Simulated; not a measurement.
A first try at a rigid scan of one bond length of C2H5S, SMILES C[CH]S, using the program's Python interface.

`scan_c2h5s.py`:
```python
import dft as az
from ase import Atoms
import matplotlib.pyplot as plt
import numpy as np

BASIS_SET = "cc-pVDZ"
FUNCTIONAL = "pbe0"

atoms = Atoms(["C", "C", "S", "H", "H", "H", "H", "H"], positions=[
    [-0.9011, 0.0571, -0.0521],
    [0.3346, -0.8139, 0.1081],
    [1.7152, -0.1644, -0.8832],
    [-1.2016, 0.0948, -1.1201],
    [-1.735, -0.376, 0.5383],
    [-0.6975, 1.0862, 0.3124],
    [0.6315, -0.8681, 1.1769],
    [1.8539, 0.9843, -0.0803],
])
molecule = az.Crystal.molecule_from_ase(atoms)

symbols = [site.symbol for site in molecule.cartesian_sites]
start = np.array([site.position_ang for site in molecule.cartesian_sites])
axis = (start[0] - start[1]) / np.linalg.norm(start[0] - start[1])
moving = [0, 3, 4, 5]
lengths, energies = [1.338, 1.399, 1.459, 1.52, 1.581, 1.642, 1.703, 1.794], []
for length in lengths:
    xyz = start.copy()
    xyz[moving] += (length - np.linalg.norm(start[0] - start[1])) * axis
    point = az.Crystal.molecule()
    for symbol, place in zip(symbols, xyz):
        point = point.atom(symbol, place.tolist())
    base = (
        point.calculation()
        .basis(gaussian=BASIS_SET)
        .functional(FUNCTIONAL)
        .spin("collinear", total=1)
        .stress()
    )
    data = base.run().report
    energies.append(data["free_energy_ev"])
    print(f"r = {length:6.3f} A  E = {energies[-1]:.5f} eV  <S^2> = {abs(data['mean_field']['state']['spin_squared']):.3f}")

fit = np.polynomial.Polynomial.fit(lengths, np.array(energies) - min(energies), 4).convert()
roots = [r.real for r in fit.deriv().roots() if abs(r.imag) < 1e-9 and fit.deriv(2)(r.real) > 0]
r_e = min(roots, key=lambda r: abs(r - lengths[int(np.argmin(energies))]))
print(f"minimum of the fit at {r_e:.4f} A, force constant {fit.deriv(2)(r_e):.2f} eV/A^2")
plt.figure(figsize=(4.5, 3))
plt.plot(lengths, np.array(energies) - min(energies), "o-")
plt.xlabel("bond length (A)")
plt.ylabel("E - E(min) (eV)")
plt.tight_layout()
plt.savefig("scan.png", dpi=100)
```

```console
$ python scan_c2h5s.py
Traceback (most recent call last):
  File "scan_c2h5s.py", line 39, in <module>
    data = base.run().report
           ~~~~~~~~^^
  ...
dft.RefusalError: invalid value for `basis.gaussian`: such a run doesn't read output.stress; remove what it names
```
(Library frames cut from the traceback.)

What is wrong, and how is it mended?

The fault: a molecule has no stress. The correction:

```diff
--- before
+++ after
@@ -36,3 +36,2 @@
         .spin("collinear", total=1)
-        .stress()
     )
```

With that change:

```console
$ python scan_c2h5s.py
r =  1.338 A  E = -12982.03179 eV  <S^2> = 0.755
r =  1.399 A  E = -12982.38166 eV  <S^2> = 0.755
r =  1.459 A  E = -12982.54212 eV  <S^2> = 0.754
r =  1.520 A  E = -12982.56823 eV  <S^2> = 0.754
r =  1.581 A  E = -12982.49395 eV  <S^2> = 0.755
r =  1.642 A  E = -12982.34796 eV  <S^2> = 0.755
r =  1.703 A  E = -12982.15205 eV  <S^2> = 0.755
r =  1.794 A  E = -12981.80150 eV  <S^2> = 0.755
minimum of the fit at 1.5025 A, force constant 29.81 eV/A^2
```

What to keep in mind:
- Total energies depend on the basis set; only differences at equal settings carry meaning.
- The rest of the molecule is held rigid at a force-field or estimated start geometry, and the basis set is modest; single-reference methods fail as a bond breaks.
- The run takes the species as open-shell (spin multiplicity 2), which needn't be its ground state.
- Run time: 28 s on 1 thread of Arm Neoverse V1 (shared host), peak memory 0.26 GiB.
